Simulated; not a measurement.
Spin states of hydrogen peroxide, started from a rough parent molecule geometry. Each multiplicity (1, 3) was relaxed separately, from its own r2SCANh/def2-TZVP geometry; that of the singlet:

```xyz
4

O     -0.6532    -0.2576     0.3007
O      0.6588    -0.2487    -0.2959
H     -1.1488     0.2370    -0.3630
H      1.1432     0.2693     0.3582
```

Charge 0. Energies are electronic, without zero-point terms. Runs at multiplicity 5 are not shown (unconverged, doubtful or too high), so this orders the listed states alone. The multiplicity alone is fixed; the spatial state is the one that the search reached.

Results with frozen-core MP2/def2-TZVP (restricted for the singlet, unrestricted otherwise):

```tsv
state	ΔE (kcal/mol)	<S²> of the reference	point group	bonding	Hessian
singlet	0.0	0.00	C2	same bonds	minimum
triplet	55.1	2.01	Cs	complex of HO + HO (closest contact O···H 2.1 Å), [OH].[OH]	minimum
```

- singlet: Bond lengths (Å): O1–O2 1.451, O1–H3 0.969, O2–H4 0.969; angles (°): O2–O1–H3 99.4, O1–O2–H4 99.4.
- triplet: Bonds (Å): O1–H3 0.973, O2–H4 0.975; closest contact between the pieces: O1···H4 2.07.

triplet: Which piece holds the spin is not read from the run.
